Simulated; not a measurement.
Elastic constant C44 of fluorite CdF2 at several levels of theory

No measured value is used here.

Problem. Put these levels in order of the elastic constant C44 that they give for fluorite CdF2, smallest first: LDA, PBE, PBEsol, r²SCAN.

Solution. PBE (15.9 GPa), PBEsol (20.4 GPa), r²SCAN (24.0 GPa), LDA (25.4 GPa)

Unless a cell is named, each level is at its own relaxed cell (LDA 12.39, PBE 13.72, PBEsol 13.00, r²SCAN 13.03 Å³/atom).

Each level is taken at its own relaxed cell. Cutoffs differ between the levels. The program's density-functional and Hartree–Fock values are scalar-relativistic unless marked +SOC, with PAW data made under PBE.
